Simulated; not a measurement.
Born–Oppenheimer molecular dynamics of BFH$_{3}$N (6 atoms, charge 0, multiplicity 1). It starts from a relaxed structure.

Computed with RHF/def2-SVP.

| Property | Result |
| --- | --- |
| ensemble | NVE (velocity Verlet) |
| time step | 0.5 fs |
| steps asked | 150 |
| starting velocities drawn for | 200 K |
| seed | 397829 |

Frames 2.5 fs apart, positions in Å, forces in eV/Å.

Velocities at 40 fs (Å/ps):

```
B 1.47 1.22 -2.14
F 1.48 -0.31 -0.19
N -3.03 -0.75 1.16
H -18.42 9.96 0.85
H 10.03 -6.10 15.18
H 6.81 -0.70 -5.69
```

```xyz
6
Properties=species:S:1:pos:R:3:forces:R:3 time_fs=40 energy_less_start_eV=0.043 T=118
B 0.056 0.015 -0.040 -0.07 0.30 -1.09
F -0.018 -0.626 1.104 -0.10 -0.28 0.58
N 1.276 0.004 -0.731 -0.87 0.58 -0.10
H 2.076 -0.442 -0.376 0.73 -0.50 0.51
H 1.477 0.540 -1.547 -0.27 0.03 -0.15
H -0.952 0.546 -0.487 0.58 -0.14 0.26
6
Properties=species:S:1:pos:R:3:forces:R:3 time_fs=42.5 energy_less_start_eV=0.041 T=122
B 0.059 0.018 -0.048 -0.20 -0.08 -0.34
F -0.015 -0.627 1.105 -0.12 -0.10 0.28
N 1.266 0.003 -0.729 -0.14 0.09 0.25
H 2.062 -0.439 -0.353 0.63 -0.48 0.49
H 1.495 0.533 -1.524 -0.20 0.46 -0.78
H -0.921 0.541 -0.495 0.02 0.12 0.10
6
Properties=species:S:1:pos:R:3:forces:R:3 time_fs=45 energy_less_start_eV=0.068 T=70
B 0.062 0.021 -0.058 -0.26 -0.51 0.61
F -0.012 -0.628 1.106 -0.15 0.09 -0.07
N 1.257 0.003 -0.725 2.53 -0.26 -0.19
H 2.077 -0.458 -0.306 -1.10 0.58 -0.53
H 1.499 0.546 -1.538 -0.40 -0.30 0.30
H -0.890 0.544 -0.497 -0.62 0.40 -0.13
6
Properties=species:S:1:pos:R:3:forces:R:3 time_fs=47.5 energy_less_start_eV=0.048 T=108
B 0.062 0.022 -0.064 -0.71 -0.38 0.85
F -0.009 -0.629 1.107 -0.20 0.22 -0.33
N 1.256 0.002 -0.722 1.57 0.19 -0.60
H 2.042 -0.451 -0.284 -0.09 0.16 -0.29
H 1.481 0.546 -1.539 -0.20 -0.36 0.35
H -0.891 0.569 -0.504 -0.37 0.18 0.02
6
Properties=species:S:1:pos:R:3:forces:R:3 time_fs=50 energy_less_start_eV=0.079 T=50
B 0.059 0.021 -0.066 -0.97 0.04 0.54
F -0.007 -0.630 1.107 -0.26 0.26 -0.42
N 1.262 0.001 -0.722 -0.89 0.31 -0.09
H 2.005 -0.438 -0.276 1.54 -0.67 0.42
H 1.454 0.528 -1.526 0.31 0.33 -0.76
H -0.912 0.602 -0.510 0.27 -0.28 0.30
6
Properties=species:S:1:pos:R:3:forces:R:3 time_fs=52.5 energy_less_start_eV=0.051 T=102
B 0.051 0.019 -0.065 -0.45 0.19 0.32
F -0.006 -0.630 1.106 -0.34 0.20 -0.32
N 1.266 0.002 -0.721 0.30 -0.27 0.48
H 2.040 -0.453 -0.254 -0.18 0.35 -0.64
H 1.441 0.524 -1.549 0.29 -0.06 -0.14
H -0.919 0.621 -0.500 0.37 -0.41 0.30
6
Properties=species:S:1:pos:R:3:forces:R:3 time_fs=55 energy_less_start_eV=0.057 T=92
B 0.040 0.019 -0.062 0.74 -0.04 0.25
F -0.006 -0.629 1.103 -0.40 0.08 -0.11
N 1.271 0.002 -0.719 0.59 0.04 -0.11
H 2.072 -0.451 -0.265 -0.83 0.60 -0.82
H 1.445 0.515 -1.578 0.05 -0.57 0.79
H -0.908 0.618 -0.473 -0.14 -0.11 0.00
6
Properties=species:S:1:pos:R:3:forces:R:3 time_fs=57.5 energy_less_start_eV=0.046 T=112
B 0.033 0.018 -0.058 1.66 -0.23 0.12
F -0.007 -0.628 1.101 -0.39 -0.07 0.15
N 1.277 0.002 -0.718 -1.52 0.54 -0.21
H 2.066 -0.421 -0.317 0.78 -0.51 0.40
H 1.453 0.479 -1.571 0.01 0.10 -0.19
H -0.904 0.608 -0.446 -0.54 0.17 -0.28
6
Properties=species:S:1:pos:R:3:forces:R:3 time_fs=60 energy_less_start_eV=0.051 T=103
B 0.035 0.017 -0.053 1.25 0.07 -0.20
F -0.009 -0.627 1.099 -0.34 -0.22 0.42
N 1.278 0.004 -0.717 -1.00 0.12 0.26
H 2.095 -0.415 -0.352 0.30 -0.44 0.50
H 1.462 0.448 -1.573 -0.13 0.50 -0.78
H -0.928 0.606 -0.433 -0.08 -0.04 -0.20
6
Properties=species:S:1:pos:R:3:forces:R:3 time_fs=62.5 energy_less_start_eV=0.075 T=57
B 0.044 0.015 -0.050 0.23 0.40 -0.40
F -0.013 -0.626 1.098 -0.24 -0.30 0.60
N 1.275 0.007 -0.715 1.33 -0.05 -0.65
H 2.136 -0.431 -0.361 -1.39 0.39 -0.12
H 1.461 0.441 -1.611 -0.48 -0.14 0.60
H -0.956 0.601 -0.433 0.55 -0.31 -0.04
6
Properties=species:S:1:pos:R:3:forces:R:3 time_fs=65 energy_less_start_eV=0.035 T=133
B 0.054 0.016 -0.048 -0.18 0.29 -0.32
F -0.017 -0.627 1.099 -0.11 -0.27 0.60
N 1.276 0.009 -0.716 0.35 0.35 -0.93
H 2.108 -0.431 -0.372 -0.28 -0.08 0.21
H 1.434 0.428 -1.621 -0.32 -0.09 0.50
H -0.954 0.580 -0.435 0.54 -0.20 -0.07
6
Properties=species:S:1:pos:R:3:forces:R:3 time_fs=67.5 energy_less_start_eV=0.040 T=125
B 0.064 0.018 -0.048 0.07 -0.20 0.02
F -0.021 -0.629 1.102 0.02 -0.15 0.44
N 1.279 0.013 -0.721 -1.34 0.37 0.16
H 2.067 -0.436 -0.369 1.18 -0.70 0.52
H 1.391 0.414 -1.608 0.17 0.46 -0.87
H -0.923 0.548 -0.443 -0.10 0.21 -0.27
```

Of the whole run (75 fs, mean temperature of the second half 101 K): The conserved energy stayed within 0.22 meV per atom of its start (net change 0.11 meV per atom), so the integration is sound. Over the second half the temperature averaged 0.50 of the 200 K drawn at the start: a run that starts near a minimum puts about half its kinetic energy into the potential. A run of 0.075 ps of so small a system gives no equilibrium averages.

Time of the run: 100 s on 1 thread of Arm Neoverse N1 (shared host), peak memory 0.086 GiB.
